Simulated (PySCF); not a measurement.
HS, SMILES [SH] (connectivity only; charge and spin as stated), charge -1, multiplicity 1. Heavy atoms are numbered as in [SH:1]. Hydrogens are named by the atom that carries them.

Geometry optimised at B3LYP-D3(BJ)/def2-TZVPD. The multiplicity is an assumed one; other spin states were not compared.

All values below come from B3LYP/def2-TZVPD in PySCF.

Mulliken values depend strongly on the basis, most of all with diffuse functions as here. ESP charges are fitted to the potential on shells at 1.4 to 2.0 van der Waals radii. Atomic charges (e), one atom of each kind:

| atom | IAO | Mulliken | meta-Löwdin | ESP fit |
|---|---|---|---|---|
| S1 (SH) | -1.03 | -0.96 | -1.02 | -1.10 |
| H on S1 | 0.03 | -0.04 | 0.02 | 0.10 |
